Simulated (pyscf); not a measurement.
PySCF, gas phase, ωB97X-D3(BJ)/def2-SVP geometries.

Problem. HO–PH₂ + gallane (GaH₃) → HO–PH–GaH₂ + hydrogen (H₂)
Surface: singlet. Broken: H–P, Ga–H. Formed: Ga–P, H–H. Give ΔE‡ and ΔE from ωB97M-D3(BJ)/def2-TZVP, relative to the separated reactants.

Solution. ΔE‡ = 131.1 kJ/mol, ΔE = -5.5 kJ/mol. Zero-point energy shifts the barrier by +3.4 kJ/mol. It is a four-centre exchange, with an imaginary mode of 384i cm⁻¹. On the reactant side the descent ends in an adduct with a Ga–O contact (not fully relaxed), 65.0 kJ/mol under the separated species and 186.0 kJ/mol under the saddle at ωB97X-D3(BJ)/def2-TZVP. On the product side the descent ends in an adduct with a Ga–O contact, 7.1 kJ/mol over the separated species and 138.5 kJ/mol under the saddle at ωB97X-D3(BJ)/def2-TZVP. At the saddle there is also a short Ga–H contact that neither side keeps. At ωB97X-D3(BJ)/def2-TZVP the barrier from the zero used here is 121.1 kJ/mol. The same reactants have a lower exit, to H₂P–O–GaH₂ + H₂ (barrier +39.3 kJ/mol at ωB97M-D3(BJ)/def2-TZVP, against +131.1 kJ/mol here). HO–PH–GaH₂ lies 100.0 kJ/mol over its isomer HO–GaH–PH₂ (electronic energy, ωB97M-D3(BJ)/def2-TZVP). One saddle was located; it need not be the lowest between these sides. Elements up to Kr have no core potential and no relativistic terms here.
